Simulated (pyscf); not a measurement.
One four-centre exchange on the singlet surface with elements of a group swapped. ωB97M-D3(BJ)/def2-TZVP, kcal/mol, from the separated reactants. Single points on ωB97X-D3(BJ)/def2-SVP structures (PySCF, gas phase).

```json
[
 {"step": "`[SH2]` + `[GeH2]` [singlet] → `[SH][GeH]` [singlet] + `[H][H]`", "barrier": "0.0", "reaction energy": "-23.3", "imaginary mode (i cm⁻¹)": "1228"},
 {"step": "`[SnH2]` [singlet] + `[SH2]` -> `[SH][SnH]` [singlet] + `[H][H]`", "barrier": "___", "reaction energy": "___", "imaginary mode (i cm⁻¹)": "1301"}
]
```

### Question
Complete the blanks.

### Answer

- `[SnH2]` [singlet] + `[SH2]` -> `[SH][SnH]` [singlet] + `[H][H]`, barrier: 1.9
- `[SnH2]` [singlet] + `[SH2]` -> `[SH][SnH]` [singlet] + `[H][H]`, reaction energy: -22.0

Row 1: On the reactant side the descent ends in an adduct with a Ge–S contact, 18.6 kcal/mol under the separated species and 15.4 kcal/mol under the saddle at ωB97X-D3(BJ)/def2-TZVP. Row 2: On the reactant side the descent ends in an adduct with a S–Sn contact, 16.5 kcal/mol under the separated species and 14.0 kcal/mol under the saddle at ωB97X-D3(BJ)/def2-TZVP. Each row is the saddle that its search found. Elements up to Kr have no core potential and no relativistic terms here. Elements past Kr carry the def2 core potentials, without spin-orbit coupling.
